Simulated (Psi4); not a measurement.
The Psi4 input:
```
memory 2 GB

molecule mol {
2 3
  O     0.008380    0.001641    0.099256
  H    -0.053207    0.866383   -0.409792
  H    -0.013837   -0.879508   -0.384257
}

set basis pcseg-1
set reference uks

energy('pbe0')
print_variables()
```

Question: What does this run give for the nuclear repulsion energy, number of basis functions, <S^2>, total energy?

Answer: 
```json
{
 "nuclear_repulsion_energy": "8.7249 Eh",
 "number_of_basis_functions": "24",
 "<S^2>": "2.005",
 "total_energy": "-74.8889 Eh"
}
```

These values belong to the state on which the SCF converged, which isn't shown to be the lowest.
